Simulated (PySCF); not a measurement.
# One shape, several levels: triplet NClO

Aim: a comparison of 5 runs (U-r2SCAN/STO-3G, USVWN5/STO-3G, NEVPT2(4,4)/STO-3G, ROCCSD(T)/STO-3G, FCI/STO-3G) of triplet NClO. Input form: a Python script.

Program for the calculation: PySCF 2.14.0.

20 further runs of the same task are left out: 11 that didn't finish, 9 set aside as unsound or not needed.

## Step 1: Starting point

NClO has 3 atoms, charge 0, and is taken as a triplet. As SMILES of the parent species, `O=NCl`. The shape is that of a GFN2-xTB optimisation. That shape belongs to the parent species and isn't relaxed for this state.

Bond lengths: O1–N2 1.163 Å, N2–Cl3 1.793 Å. Angles: O1–N2–Cl3 115.6°.

## Step 2: The energy at U-r2SCAN/STO-3G (run 1)

The input, job.py:

```python
from pyscf import gto, dft

mol = gto.M(
    atom='''
O        0.995450      -0.326040       0.512650
N        0.005860      -0.551390      -0.056070
Cl      -1.001310       0.877440      -0.456580
''',
    basis='sto-3g',
    verbose=3,
    spin=2,
    charge=0,
    max_memory=1860,
)

mf = dft.UKS(mol, xc='r2scan')
mf.conv_tol = 1e-10
mf.grids.level = 5
mf.kernel()
if not mf.converged:
    mf = mf.newton().run(mf.mo_coeff, mf.mo_occ)

e_final = mf.e_tot
print('E(%s) = %.9f' % ('R2SCAN', e_final))
```

On the command line:

```
$ OMP_NUM_THREADS=1 python job.py
```

What it wrote:

```text
WARN: HOMO -0.0928959867503505 >= LUMO -0.261701532178581

WARN: HOMO -0.111969175443943 >= LUMO -0.142743487957197

WARN: HOMO -0.108324393165882 >= LUMO -0.146065359338446

WARN: HOMO -0.0873607441124671 >= LUMO -0.137405779623498

WARN: HOMO -0.092895579270508 >= LUMO -0.139438285492001

WARN: HOMO -0.0930051633514495 >= LUMO -0.139362726349796

WARN: HOMO -0.0929521580928442 >= LUMO -0.139246674465525

WARN: HOMO -0.0929450112720677 >= LUMO -0.139225112803714

WARN: HOMO -0.092947097012035 >= LUMO -0.139227191892179

WARN: HOMO -0.0929468927853305 >= LUMO -0.139227065557952

WARN: HOMO -0.0929468376421378 >= LUMO -0.139227016636658

converged SCF energy = -583.205278312196  <S^2> = 2.003303  2S+1 = 3.0022012
E(R2SCAN) = -583.205278312
```

It took 7.5 s on 1 thread of Intel Xeon Platinum 8259CL at 2.50GHz (Skylake/Cascade Lake), shared host; peak memory 0.21 GiB.

## Step 3: A single-point energy at USVWN5/STO-3G (run 2)

The input, run.py:

```python
from pyscf import gto, dft

mol = gto.M(
    atom='''
O      1.881128    -0.616126     0.968768
N      0.011074    -1.041976    -0.105957
Cl    -1.892202     1.658121    -0.862811
''',
    spin=2,
    max_memory=1860,
    unit='bohr',
    basis='sto-3g',
    verbose=3,
    charge=0,
)

mf = dft.UKS(mol)
mf.xc = 'svwn'
mf.grids.level = 5
mf.conv_tol = 1e-10
mf.kernel()
if not mf.converged:
    mf = mf.newton().run(mf.mo_coeff, mf.mo_occ)

e_final = mf.e_tot
print('Final energy', e_final)
```

On the command line:

```
$ OMP_NUM_THREADS=1 python run.py
```

What it wrote:

```text
WARN: HOMO -0.0931411667741062 >= LUMO -0.24891962101728

WARN: HOMO -0.0905786436898123 >= LUMO -0.14998037228848

WARN: HOMO -0.0820762735230675 >= LUMO -0.151120090582052

WARN: HOMO -0.0589031227870294 >= LUMO -0.142786059895268

WARN: HOMO -0.064838952655255 >= LUMO -0.145448456109615

WARN: HOMO -0.0652196552339939 >= LUMO -0.145756581585292

WARN: HOMO -0.0652092769754636 >= LUMO -0.145740573317552

WARN: HOMO -0.0651996877509124 >= LUMO -0.14573203449069

WARN: HOMO -0.0651999470175477 >= LUMO -0.145731627313534

WARN: HOMO -0.0652000572942619 >= LUMO -0.145731743377091

WARN: HOMO -0.0652000386997298 >= LUMO -0.145731736409211

converged SCF energy = -580.742627235219  <S^2> = 2.0006032  2S+1 = 3.0004021
Final energy -580.7426272352194
```

It took 2.7 s on 1 thread of Intel Xeon Platinum 8259CL at 2.50GHz (Skylake/Cascade Lake), shared host; peak memory 0.14 GiB.

## Step 4: The energy at NEVPT2(4,4)/STO-3G (run 3)

The input, job.py:

```python
import numpy
from pyscf import gto, scf, mp, mcscf, mrpt

mol = gto.M(
    atom='''
O      0.995450    -0.326040     0.512650
N      0.005860    -0.551390    -0.056070
Cl    -1.001310     0.877440    -0.456580
''',
    spin=2,
    basis='sto-3g',
    charge=0,
    verbose=4,
    max_memory=1860,
)

mf = mol.ROHF()
mf.conv_tol = 1e-10
mf.kernel()
if not mf.converged:
    mf = mf.newton().run(mf.mo_coeff, mf.mo_occ)

pt = mp.MP2(scf.addons.convert_to_uhf(mf)).run()
noons, natorbs = mcscf.addons.make_natural_orbitals(pt)
print('natural occupations', numpy.round(noons[:40], 4))
cas = mcscf.CASSCF(mf, 4, 4)
cas.fix_spin_(ss=2.0)
cas.natorb = True
cas.kernel(natorbs)
e_pt2 = mrpt.NEVPT(cas).kernel()
etot = cas.e_tot + e_pt2
print('E(%s) = %.9f' % ('NEVPT2', etot))
```

On the command line:

```
$ OMP_NUM_THREADS=1 python job.py
```

What it wrote:

```text
PySCF version 2.14.0

[INPUT] num. atoms = 3
[INPUT] num. electrons = 32
[INPUT] charge = 0
[INPUT] spin (= nelec alpha-beta = 2S) = 2
[INPUT] symmetry False subgroup None
[INPUT] Mole.unit = angstrom
[INPUT] Symbol           X                Y                Z      unit          X                Y                Z       unit  Magmom
[INPUT]  1 O      0.995450000000  -0.326040000000   0.512650000000 AA    1.881127870698  -0.616126305653   0.968768097758 Bohr   0.0
[INPUT]  2 N      0.005860000000  -0.551390000000  -0.056070000000 AA    0.011073795090  -1.041976087824  -0.105956943804 Bohr   0.0
[INPUT]  3 Cl    -1.001310000000   0.877440000000  -0.456580000000 AA   -1.892201665788   1.658121290738  -0.862811153954 Bohr   0.0

nuclear repulsion = 89.0885641129567
number of shells = 11
number of NR pGTOs = 57
number of NR cGTOs = 19
basis = sto-3g
ecp = {}

[... 51 lines left out ...]
converged SCF energy = -582.029735771872
[... 32 lines left out ...]
sorting_mo_energy = False
[... 24 lines left out ...]
1-step CASSCF converged in   5 macro ( 67 JK  16 micro) steps
[... 2 lines left out ...]
Natural orbital (expansion on meta-Lowdin AOs) in CAS space
[... 11 lines left out ...]
CASSCF energy = -582.065313024057
[... 2 lines left out ...]
******** <class 'pyscf.mrpt.nevpt2.NEVPT'> ********
NEVPT2 (3e+1e, 4o), ncore = 14, nvir = 1
root = 0
Natural occ [1.93288937 1.         0.99962485 0.06748578]
Natural orbital (expansion on meta-Lowdin AOs) in CAS space
               #1        #2        #3        #4
0 O 1s          -0.00009  -0.00000  -0.00052   0.00010
0 O 2s           0.00223  -0.00000  -0.00256  -0.02313
0 O 2px          0.03907  -0.25799   0.06470  -0.08740
[... 15 lines of this table left out ...]
2 Cl 3pz        -0.08946   0.11113   0.10905   0.12289
<CAS-nat-orb|mo-hf>  15     12      -0.42577935
<CAS-nat-orb|mo-hf>  15     13      -0.83798558
<CAS-nat-orb|mo-hf>  16     17      -0.99951281
<CAS-nat-orb|mo-hf>  17     16      -0.98963122
<CAS-nat-orb|mo-hf>  18     18      -0.98719330
Sr    (-1)',   E = -0.00019203782847
Si    (+1)',   E = -0.01645779671109
Sijrs (0)  ,   E = -0.01084555712065
Sijr  (+1) ,   E = -0.01750492953777
Srsi  (-1) ,   E = -0.00023290181724
Srs   (-2) ,   E = -0.00013544998716
Sij   (+2) ,   E = -0.00463337652909
Sir   (0)' ,   E = -0.01803303428502
Nevpt2 Energy = -0.068035083816498
E(NEVPT2) = -582.133348108
```

Run time: 1.3 s. Hardware: 1 thread of Intel Xeon Platinum 8259CL at 2.50GHz (Skylake/Cascade Lake), shared host; peak memory 0.12 GiB.

Run 4 isn't shown in full; the table further down has it.

## Step 5: The energy at FCI/STO-3G (run 5)

The input, input.py:

```python
from pyscf import gto, mcscf

system = gto.M(
    atom=[
    ('O', (0.995450, -0.326040, 0.512650)),
    ('N', (0.005860, -0.551390, -0.056070)),
    ('Cl', (-1.001310, 0.877440, -0.456580)),
],
    spin=2,
    verbose=3,
    max_memory=1860,
    basis='sto-3g',
    charge=0,
)

myscf = system.ROHF()
myscf.conv_tol = 1e-10
myscf.kernel()
if not myscf.converged:
    myscf = myscf.newton().run(myscf.mo_coeff, myscf.mo_occ)

cas = mcscf.CASCI(myscf, myscf.mo_coeff.shape[-1] - 7, (system.nelec[0] - 7, system.nelec[1] - 7))  # full CI above the frozen core
cas.fix_spin_(ss=2.0)
cas.kernel()
e_tot = cas.e_tot
print('E(%s) = %.9f' % ('FCI', e_tot))
```

On the command line:

```
$ OMP_NUM_THREADS=1 python input.py
```

What it wrote:

```text
converged SCF energy = -582.029735771872
CASCI E = -582.158698853328  E(CI) = -72.1939154153889  S^2 = 2.0000000
E(FCI) = -582.158698853
```

Wall time 1.6 s (1 thread of Intel Xeon Platinum 8259CL at 2.50GHz (Skylake/Cascade Lake), shared host); peak memory 0.12 GiB.

## Step 6: The series

| run | level | integration grid | active selection | energy (Eh) | dipole moment (D) of the reference | ⟨S²⟩ | wall time |
| --- | --- | --- | --- | --- | --- | --- | --- |
| 1 | U-r2SCAN/STO-3G | 5 | – | -583.205278 | 0.55 | 2.003 | 7.5 s |
| 2 | USVWN5/STO-3G | 5 | – | -580.742627 | 0.56 | 2.001 | 2.7 s |
| 3 | NEVPT2(4,4)/STO-3G | – | mp2 natural orbitals | -582.133348 | 0.57 | – | 1.3 s |
| 4 | ROCCSD(T)/STO-3G | – | – | -582.157002 | 0.57 | 2.000 | 1.1 s |
| 5 | FCI/STO-3G | – | – | -582.158699 | 0.57 | – | 1.6 s |

## Step 7: What came out

| quantity | value |
| --- | --- |
| run 5: total energy | -582.15870 Eh |
| run 5: dipole moment (Hartree–Fock density) | 0.57 D |
| run 5: correlation energy (7 core orbitals frozen) | -129.0 mEh |

Against full CI in this basis: ROCCSD(T) +1.7 mEh. Totals of different functionals can't be ranked against each other. In runs 1, 2, 3, 4, 5 the basis is minimal, so the values are rough. All runs together took 14 s, the longest 7.5 s.
